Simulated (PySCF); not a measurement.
**CH2N (SMILES C=[N]) at UPBE/STO-3G**

Aim: the vertical doublet–quartet gap of CH2N at UPBE/STO-3G, from 2 runs. The job is set up through a Python script.

The results are computed with PySCF 2.14.0.

9 further runs of the same task are left out: 1 that didn't finish, 8 set aside as unsound or not needed.

### Step 1. Starting point

CH2N has 4 atoms, charge 0, and is taken as a doublet. As SMILES, `C=[N]`. The shape is that of a GFN2-xTB optimisation.

Bond lengths: C1–N2 1.214 Å, C1–H3 1.097 Å, C1–H4 1.097 Å. Angles: N2–C1–H3 123.9°, N2–C1–H4 123.9°, H3–C1–H4 112.2°.

### Step 2. The energy at UPBE/STO-3G

File job.py:

```python
from pyscf import gto, dft

mol = gto.M(
    atom='''
C      0.005121     0.003609    -0.000113
N      1.376325     1.113257     1.465898
H     -1.634689     0.867044    -0.929802
H      0.253261    -1.983910    -0.535983
''',
    spin=1,
    max_memory=1860,
    basis='sto-3g',
    unit='bohr',
    verbose=3,
)

ks = dft.UKS(mol)
ks.xc = 'pbe'
ks.grids.level = 5
ks.conv_tol = 1e-10
ks.kernel()
if not ks.converged:
    ks = ks.newton().run(ks.mo_coeff, ks.mo_occ)

e_final = ks.e_tot
print('E = %.10f Eh' % e_final)
```

On the command line:

```
$ OMP_NUM_THREADS=1 python job.py
```

The program printed:

```text
converged SCF energy = -92.6430787040382  <S^2> = 0.75651105  2S+1 = 2.0065005
E = -92.6430787040 Eh
```

Run time: 2.5 s. Hardware: 1 thread of Arm Neoverse V1, shared host; peak memory 0.17 GiB.

### Step 3. The quartet

File input.py:

```python
from pyscf import gto, dft

mol = gto.M(
    atom=[
    ('C', (0.002710, 0.001910, -0.000060)),
    ('N', (0.728320, 0.589110, 0.775720)),
    ('H', (-0.865040, 0.458820, -0.492030)),
    ('H', (0.134020, -1.049840, -0.283630)),
],
    spin=3,
    max_memory=1860,
    verbose=3,
    basis='sto-3g',
)

ks = dft.UKS(mol, xc='pbe')
ks.conv_tol = 1e-10
ks.grids.level = 5
ks.kernel()
if not ks.converged:
    ks = ks.newton().run(ks.mo_coeff, ks.mo_occ)

e_tot = ks.e_tot
print(f'total energy: {e_tot:.8f} hartree')
```

On the command line:

```
$ OMP_NUM_THREADS=1 python input.py
```

The program printed:

```text
WARN: HOMO 0.0105321235442597 >= LUMO -0.303733211542882

WARN: HOMO 0.0322327790759618 >= LUMO -0.122214877924422

WARN: HOMO 0.0263553721964062 >= LUMO -0.160244602143156

WARN: HOMO 0.00328971644377529 >= LUMO -0.177402343971129

WARN: HOMO 0.00542420826403345 >= LUMO -0.171603654676857

WARN: HOMO 0.00499677684162447 >= LUMO -0.171371113572494

WARN: HOMO 0.00498764146760522 >= LUMO -0.171388422673328

WARN: HOMO 0.00504354242190763 >= LUMO -0.171392067553996

WARN: HOMO 0.00508717297061623 >= LUMO -0.17139498331449

WARN: HOMO 0.00526455548324822 >= LUMO -0.171413598313958

WARN: HOMO 0.0052546451758827 >= LUMO -0.171417571171966

WARN: HOMO 0.00525284302756246 >= LUMO -0.171416024937163

WARN: HOMO 0.00525506056834446 >= LUMO -0.171416027418187

WARN: HOMO 0.00525497309383816 >= LUMO -0.171415980395129

WARN: HOMO 0.00525496672416814 >= LUMO -0.171415969190586

converged SCF energy = -92.3998605558411  <S^2> = 3.7522476  2S+1 = 4.0011237
total energy: -92.39986056 hartree
```

Run time: 3.3 s. Hardware: 1 thread of Arm Neoverse V1, shared host; peak memory 0.17 GiB.

### Step 4. What came out

Level: UPBE/STO-3G.

| quantity | value |
| --- | --- |
| doublet: total energy | -92.64308 Eh |
| doublet: dipole moment | 1.89 D |
| doublet: HOMO energy (highest over α and β) | -3.80 eV |
| doublet: LUMO energy (lowest over α and β) | -1.16 eV |
| doublet: ⟨S²⟩ | 0.757 |
| quartet: total energy | -92.39986 Eh |
| quartet: dipole moment | 1.77 D |
| quartet: HOMO energy (highest over α and β) | 0.14 eV |
| quartet: ⟨S²⟩ | 3.752 |
| vertical energy of the quartet above the doublet | 6.618 eV |

At this shape the quartet lies 6.62 eV (153 kcal/mol) above the doublet. In a minimal basis such a difference can be off by several eV, whatever the method.
